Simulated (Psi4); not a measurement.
# SiH3F (SMILES F[SiH3]): BHLYP/def2-TZVPP

Aim: the energy change on altering one bond length of SiH3F at BHLYP/def2-TZVPP, from 2 runs. 

The calculation is run with Psi4 1.11.

8 further runs of the same task are left out: 7 that didn't finish, 1 set aside as unsound or not needed.

### 1 The structure to begin with

SiH3F has 5 atoms, charge 0, and is taken as a singlet. SMILES: `F[SiH3]`. The shape is that of a PBE0-D4/def2-TZVP optimisation.

Bond lengths: F1–Si2 1.600 Å, Si2–H3 1.482 Å, Si2–H4 1.482 Å, Si2–H5 1.482 Å. Angles: F1–Si2–H3 108.3°, F1–Si2–H4 108.3°, F1–Si2–H5 108.3°, H3–Si2–H4 110.6°, H3–Si2–H5 110.6°, H4–Si2–H5 110.6°.

### 2 A single-point energy at BHLYP/def2-TZVPP

calc.py reads:

```python
import psi4

psi4.set_memory('1600 MB')
psi4.set_num_threads(1)
psi4.set_output_file('run.log', False)

molecule = psi4.geometry("""
F     -1.274600     0.162800     0.858000
Si     0.043300    -0.019300    -0.030700
H     -0.367800    -0.192600    -1.443700
H      0.768600    -1.217900     0.451600
H      0.880500     1.193400     0.123400
symmetry c1
""")

psi4.set_options({
    'basis': 'def2-TZVPP',
    'puream': True,
    'e_convergence': 1e-09,
    'd_convergence': 1e-08,
    'scf_type': 'pk',
    'dft_radial_points': 99,
    'dft_spherical_points': 590,
})

e, wfn = psi4.energy('bhhlyp', molecule=molecule, return_wfn=True)
print('E =', round(e, 9))
```

Started as:

```bash
$ python calc.py
```

run.log:

```text
[...]
  Running in c1 symmetry.
[...]
  Nuclear repulsion =   63.042807224251995
[...]
  Multiplicity = 1
[...]
  Nalpha       = 13
  Nbeta        = 13
[...]
    Number of basis functions: 115
[...]
   @RKS iter   1:  -391.16255884630897   -4.94008e-01   3.53104e-03 ADIIS/DIIS
[...]
   @RKS iter   9:  -391.20983687465139   -6.13909e-12   4.79025e-09 DIIS
[...]
    Orbital Energies [Eh]
    ---------------------
    Doubly Occupied:
       1A    -67.175974     2A    -25.296273     3A     -5.638768
       4A     -3.904155     5A     -3.901893     6A     -3.901893
       7A     -1.347023     8A     -0.653840     9A     -0.541453
      10A     -0.541452    11A     -0.536212    12A     -0.411052
      13A     -0.411036
[...]
  @RKS Final Energy:  -391.20983687465139
   => Energetics <=
    Nuclear Repulsion Energy =             63.0428072242519946
    One-Electron Energy =                -667.9647592053926246
    Two-Electron Energy =                 230.4785315858874526
    DFT Exchange-Correlation Energy =     -16.7664164793982522
    Empirical Dispersion Energy =           0.0000000000000000
    VV10 Nonlocal Energy =                  0.0000000000000000
    Total Energy =                       -391.2098368746513870
[...]
 Multipole Moments:
 ------------------------------------------------------------------------------------
     Multipole            Electronic (a.u.)      Nuclear  (a.u.)        Total (a.u.)
 ------------------------------------------------------------------------------------
 L = 1.  Multiply by 2.5417464519 to convert [e a0] to [Debye]
 Dipole X            :         -2.7806471            3.2256518            0.4450047
 Dipole Y            :          0.3843661           -0.4457978           -0.0614317
 Dipole Z            :          1.8753343           -2.1753133           -0.2999789
 Magnitude           :                                                    0.5401763
[...]
```

The script printed:

```text
E = -391.209836875
```

It took 76 s on 1 thread of AMD EPYC, shared host; peak memory 0.67 GiB.

### 3 The distorted shape: energy and forces at BHLYP/def2-TZVPP

input.in reads:

```
memory 1600 MB

molecule mol {
  F     -0.781271     0.370764     2.553632
  Si     0.536629     0.188664     1.664932
  H     -0.367800    -0.192600    -1.443700
  H      1.261929    -1.009936     2.147232
  H      1.373829     1.401364     1.819032
  symmetry c1
  no_reorient
  no_com
}

set puream true
set e_convergence 1e-09
set d_convergence 1e-08
set scf_type pk
set dft_radial_points 99
set dft_spherical_points 590

result, w = gradient('bhhlyp/def2-TZVPP', return_wfn=True)
oeprop(w, 'MULLIKEN_CHARGES', 'QUADRUPOLE', 'WIBERG_LOWDIN_INDICES', title='BHHLYP')
```

Started as:

```bash
$ psi4 input.in input.out -n 1
```

input.out:

```text
[...]
  Running in c1 symmetry.
[...]
  Nuclear repulsion =   59.412045461755035
[...]
  Multiplicity = 1
[...]
  Nalpha       = 13
  Nbeta        = 13
[...]
    Number of basis functions: 115
[...]
   @RKS iter   1:  -390.96101071208659   -5.13027e-01   3.63496e-03 ADIIS/DIIS
[...]
   @RKS iter  10:  -391.02487795087018   -1.72236e-11   7.38866e-09 DIIS
[...]
  @RKS Final Energy:  -391.02487795087018
   => Energetics <=
    Nuclear Repulsion Energy =             59.4120454617550351
    One-Electron Energy =                -659.6269267674585990
    Two-Electron Energy =                 225.8532829789239145
    DFT Exchange-Correlation Energy =     -16.6632796240904781
    Empirical Dispersion Energy =           0.0000000000000000
    VV10 Nonlocal Energy =                  0.0000000000000000
    Total Energy =                       -391.0248779508701205
[...]
  -Total Gradient:
     Atom            X                  Y                   Z
    ------   -----------------  -----------------  -----------------
       1       -0.013510846164     0.002508062113     0.013830810587
       2        0.012633721583     0.000407433609     0.007254314425
       3       -0.010420040543    -0.004254220817    -0.034795571859
       4        0.005558752136    -0.001409521821     0.007142887609
       5        0.005751382590     0.002748844844     0.006576368660
[...]
 Multipole Moments:
 ------------------------------------------------------------------------------------
     Multipole            Electronic (a.u.)      Nuclear  (a.u.)        Total (a.u.)
 ------------------------------------------------------------------------------------
 L = 1.  Multiply by 2.5417464519 to convert [e a0] to [Debye]
 Dipole X            :         -4.4210377            5.1954713            0.7744336
 Dipole Y            :        -11.6000411           11.6728383            0.0727972
 Dipole Z            :        -91.4472649           92.2456580            0.7983931
 Magnitude           :                                                    1.1146652
 L = 2.  Multiply by 1.3450342976 to convert [e a0^2] to [Debye ang]
 Quadrupole XX       :        -62.2784687           46.9244943          -15.3539744
 Quadrupole XY       :          2.0228499           -1.6712696            0.3515803
[...]
  Mulliken Charges: (a.u.)
   Center  Symbol    Alpha    Beta     Spin     Total
       1     F     4.65824  4.65824  0.00000 -0.31649
       2    SI     6.72438  6.72438  0.00000  0.55124
       3     H     0.59218  0.59218  0.00000 -0.18435
       4     H     0.51260  0.51260  0.00000 -0.02520
       5     H     0.51260  0.51260  0.00000 -0.02520
   Total alpha = 13.00000, Total beta = 13.00000, Total charge =  0.00000
  Wiberg Bond Indices using Orthogonal Lowdin Orbitals:
[...]
```

It took 1.7 min on 1 thread of AMD EPYC, shared host; peak memory 0.67 GiB.

### 4 What came out

Level: BHLYP/def2-TZVPP.

| quantity | value |
| --- | --- |
| first shape: total energy | -391.20984 Eh |
| first shape: dipole moment | 1.37 D |
| first shape: HOMO energy | -11.18 eV |
| first shape: LUMO energy | 0.70 eV |
| first shape: HOMO–LUMO gap | 11.89 eV |
| distorted shape: total energy | -391.02488 Eh |
| distorted shape: dipole moment | 2.83 D |
| distorted shape: HOMO energy | -7.41 eV |
| distorted shape: LUMO energy | -3.18 eV |
| distorted shape: HOMO–LUMO gap | 4.23 eV |
| distorted shape: largest force on an atom | 1.881 eV/Å |
| energy change with the Si2–H3 bond stretched from 1.482 to 3.260 Å | 5.033 eV |

With the Si2–H3 bond stretched from 1.482 to 3.260 Å the energy rises by 5.03 eV (486 kJ/mol). The first shape isn't relaxed at this level, so the change isn't measured from a minimum. A restricted reference can't describe the breaking bond well at this length. Mulliken charges (distorted shape) run from -0.32 on F1 to +0.55 on Si2.
